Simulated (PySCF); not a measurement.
Isomers of C5H7N, one GFN2-xTB conformer each. Single-point energies are computed at PBE0/pcSseg-1 (PySCF, gas phase, no added dispersion term), electronic only.

```csv
SMILES,GFN2-xTB relative energy (kJ/mol)
C=C[C@@H](C)C#N,23.5
[H]/N=C/C=C\C=C,81.4
C/C=C\CC#N,14.7
C=C(C)CC#N,5.2
N#CCC1CC1,0.0
C/C=C/CC#N,8.7
C=NC1=CCC1,44.7
```

Conformers: `[CH2:1]=[CH:2][C@@H:3]([CH3:4])[C:5]#[N:6]` with C1–C2–C3–C4 118°; `[H]/[N:6]=[CH:5]/[CH:4]=[CH:3]\[CH:2]=[CH2:1]` with C1–C2–C3–C4 180°, C3–C4–C5–N6 180°; `[CH3:1]/[CH:2]=[CH:3]\[CH2:4][C:5]#[N:6]` with C2–C3–C4–C5 107°; `[CH2:1]=[C:2]([CH3:3])[CH2:4][C:5]#[N:6]` with C1–C2–C4–C5 113°; `[N:1]#[C:2][CH2:3][CH:4]1[CH2:5][CH2:6]1` with C2–C3–C4–C5 85°; `[CH3:1]/[CH:2]=[CH:3]/[CH2:4][C:5]#[N:6]` with C2–C3–C4–C5 118°; `[CH2:1]=[N:2][C:3]1=[CH:4][CH2:5][CH2:6]1` with C1–N2–C3–C4 180°.

**Question.** What does PBE0/pcSseg-1 give for the same structures?

**Answer.** 
```csv
SMILES,PBE0/pcSseg-1 E (Eh),PBE0/pcSseg-1 (kJ/mol),GFN2-xTB (kJ/mol),point group
C=C(C)CC#N,-249.12610,0.0,5.2,C1
C/C=C/CC#N,-249.12573,1.0,8.7,C1
C/C=C\CC#N,-249.12369,6.3,14.7,C1
C=C[C@@H](C)C#N,-249.12080,13.9,23.5,C1
N#CCC1CC1,-249.11961,17.0,0.0,C1
[H]/N=C/C=C\C=C,-249.10196,63.4,81.4,Cs
C=NC1=CCC1,-249.08441,109.4,44.7,Cs
```

GFN2-xTB puts N#CCC1CC1 lowest instead; measured from each level's own lowest isomer, the values differ by up to 64.7 kJ/mol (C=NC1=CCC1: 44.7 against 109.4). As drawn, the lowest has a C≡N group, which the highest lacks; the highest has a four-membered ring and a C=N bond, which the lowest lacks. Neighbours about 10 kJ/mol apart or less (C=C(C)CC#N and C/C=C/CC#N; C/C=C/CC#N and C/C=C\CC#N; C/C=C\CC#N and C=C[C@@H](C)C#N; C=C[C@@H](C)C#N and N#CCC1CC1) can change places with a better method, another conformer or zero-point energy. C/C=C/CC#N and C/C=C\CC#N are stereoisomers, 5.3 kJ/mol apart in the conformers taken.

**Question.** Which frontier levels, dipoles and rotational constants go with these structures?

**Answer.** 
```json
{"SMILES": "C=C(C)CC#N", "HOMO (eV, PBE0/pcSseg-1)": "-7.88", "LUMO (eV)": "-0.18", "dipole (D)": "3.78", "A, B, C (MHz)": "6605, 2423, 2082"}
{"SMILES": "C/C=C/CC#N", "HOMO (eV, PBE0/pcSseg-1)": "-7.78", "LUMO (eV)": "-0.06", "dipole (D)": "4.27", "A, B, C (MHz)": "12031, 1554, 1459"}
{"SMILES": "C/C=C\\CC#N", "HOMO (eV, PBE0/pcSseg-1)": "-7.78", "LUMO (eV)": "-0.06", "dipole (D)": "4.18", "A, B, C (MHz)": "8319, 1878, 1768"}
{"SMILES": "C=C[C@@H](C)C#N", "HOMO (eV, PBE0/pcSseg-1)": "-8.22", "LUMO (eV)": "-0.35", "dipole (D)": "4.01", "A, B, C (MHz)": "5463, 2691, 1967"}
{"SMILES": "N#CCC1CC1", "HOMO (eV, PBE0/pcSseg-1)": "-8.78", "LUMO (eV)": "0.80", "dipole (D)": "4.07", "A, B, C (MHz)": "10928, 2045, 1865"}
{"SMILES": "[H]/N=C/C=C\\C=C", "HOMO (eV, PBE0/pcSseg-1)": "-6.85", "LUMO (eV)": "-1.71", "dipole (D)": "2.26", "A, B, C (MHz)": "15746, 1604, 1456"}
{"SMILES": "C=NC1=CCC1", "HOMO (eV, PBE0/pcSseg-1)": "-6.87", "LUMO (eV)": "-1.20", "dipole (D)": "1.64", "A, B, C (MHz)": "10549, 2664, 2185"}
```

Cost: 7 timed runs behind this (PBE0/pcSseg-1 NMR shielding; inputs of 13 atoms) took 11 to 17 s of wall time each (median 12 s), on one thread of Intel Xeon Platinum 8488C (where recorded). Some hosts were shared, so the times are rough.
